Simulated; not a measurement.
Chalcopyrite AgAlS₂, treated with revPBE (PAW).

Numerical settings: plane-wave cutoff 520 eV, 8×8×8 k mesh, Fermi–Dirac smearing 0.01 eV, no spin polarisation, scalar-relativistic PAW data made under PBE.

Energies at three volumes about the minimum:

```tsv
V (Å³/atom)	E − E_lowest (meV/atom)
21.824	1.69
22.270	0.00
22.715	1.48
```

Task: Fit a parabola by hand: where is the minimum, and what is the bulk modulus?

Result: Slopes: (0.00 − 1.69)/(22.270 − 21.824) = -3.789 and (1.48 − 0.00)/(22.715 − 22.270) = 3.326 meV/Å³. Curvature E″ = 2 × (3.326 − (-3.789))/(22.715 − 21.824) = 15.971 meV/Å⁶. From the middle of the first interval, the slope vanishes at V0 = 22.0470 − (-3.789)/15.971 = 22.284 Å³/atom. B = V0 E″ = 22.284 × 15.971 meV/Å³ × 0.1602 GPa per meV/Å³ = 57.0 GPa. The full Birch–Murnaghan fit to all volumes gives V0 = 22.275 Å³/atom and B0 = 56.9 GPa.

Shape and atoms are relaxed at each volume.

Note: the volume lies 7 % above that of the published cell; the bulk modulus comes from volumes at which shape and atoms were relaxed.

The program is a code for electronic structure.
